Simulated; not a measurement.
Program: an electronic-structure code.

Input:

```yaml
crystal:
  periodic: [false, false, false]
  atoms:
    - { symbol: B, position_ang: [0.056932, -0.065541, -0.055796] }
    - { symbol: H, position_ang: [-0.029063, -0.568774, 1.030469] }
    - { symbol: "N", position_ang: [1.255924, -0.011173, -0.747163] }
    - { symbol: H, position_ang: [2.111472, -0.391496, -0.370551] }
    - { symbol: H, position_ang: [1.345849, 0.408602, -1.662177] }
    - { symbol: Cl, position_ang: [-1.407014, 0.628383, -0.789782] }
magnetization:
  spin_polarized: true
  initial_magnetization: 1
basis:
  gaussian: { orbitals: def2-SVPD }
hamiltonian:
  xc: pbe0
  dispersion: d4
md:
  timestep: 0.5
  n_steps: 25
  ensemble: nvt_nose_hoover
  temperature: 300.0
  initial_velocities: maxwell_boltzmann
  seed: 819431
```

Command:

```bash
$ dft run input.yaml --threads 2 --pin off --max-ram 3072MiB --backend cpu --events-out ev --progress --plain --runs-dir out
```

Question: What does the program answer?

Answer: The program refused the input.

```
Error: a molecule whose nuclei and cores have a total charge of 32 cannot have a net charge of 0 together with 1 unpaired electrons
```

Run time: the PBE0-D4/def2-SVPD dynamics run behind this (6 atoms in its input) lasted 0.03 s of wall time on 2 threads of Arm Neoverse V1. The host was shared with other jobs. The program was a development build.
